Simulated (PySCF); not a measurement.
Point-charge models of `n1c(noc1)Cl` against its computed dipole.

Coordinates (GFN2-xTB, Å) and charges (e) from the PBE0/pcSseg-1 density (PySCF):

```
atom       x       y       z  Mulliken      IAO  Hirshfeld  ESP-fitted
 Cl1   2.593  -0.398   0.030   -0.0060  +0.0736    +0.0321     -0.0524
  C2   0.966  -0.021   0.013   +0.2918  +0.1551    +0.0926     +0.6059
  N3  -0.016  -0.970  -0.037   -0.3992  -0.3278    -0.1994     -0.6587
  C4  -1.091  -0.253  -0.032   +0.3452  +0.1802    +0.1153     +0.5726
  O5  -0.846   1.052   0.015   -0.2568  -0.1344    -0.0149     -0.1237
  N6   0.499   1.200   0.045   -0.1176  -0.1467    -0.1225     -0.4020
  H7  -2.102  -0.605  -0.062   +0.1425  +0.2000    +0.0968     +0.0582
```

Task: Compute μ = Σ q r for each scheme (1 e·Å = 4.803 D) and compare with the dipole of the full density.

Result: The full density gives (-1.74, -0.78, -0.06) D, 1.91 D in size; dipole vectors point from the negative to the positive end.

```tsv
scheme	μx	μy	μz	size (D)	share of the full size (%)	angle to the full dipole (°)
Mulliken	-1.18	-0.97	-0.05	1.52	80	15
IAO	-1.11	-0.95	-0.05	1.46	77	17
Hirshfeld	-0.97	-0.34	-0.03	1.03	54	4
ESP-fitted	-1.84	-0.70	-0.06	1.97	103	3
```

Task: Which set comes closest?

Result: Length of the difference vector: ESP-fitted 0.13 D, Mulliken 0.60 D, IAO 0.66 D, Hirshfeld 0.88 D. Closest: ESP-fitted. 

Task: What is left for the Hirshfeld atoms' own dipoles?

Result: The Hirshfeld atoms' densities add up to the full density, so μ = Σ q r + Σ (atomic dipoles). The atomic dipoles sum to (-1.74, -0.78, -0.06) − (-0.97, -0.34, -0.03) = (-0.77, -0.44, -0.03) D, 0.88 D in size.

Task: With the origin at the mean of the coordinates, (0.000, 0.001, -0.004) Å, which are the largest single terms, by size, of the ESP-fitted dipole along the direction of the full one?

Result: C4 +3.03, C2 -2.54, N6 +1.82, N3 -1.30, H7 +0.61 D; all 7 atoms together +1.97 D. The single terms depend on the origin, their sum doesn't.

Task: Give the size of the full dipole in other units.

Result: 1.91 D = 0.751 au = 0.397 e·Å = 6.36 × 10⁻³⁰ C·m.

Isolated species at its GFN2-xTB geometry, gas phase.

Cost: the PBE0/pcSseg-1 NMR shielding run behind this (7 atoms in its input) took 9.9 s of wall time on one thread (processor not recorded).
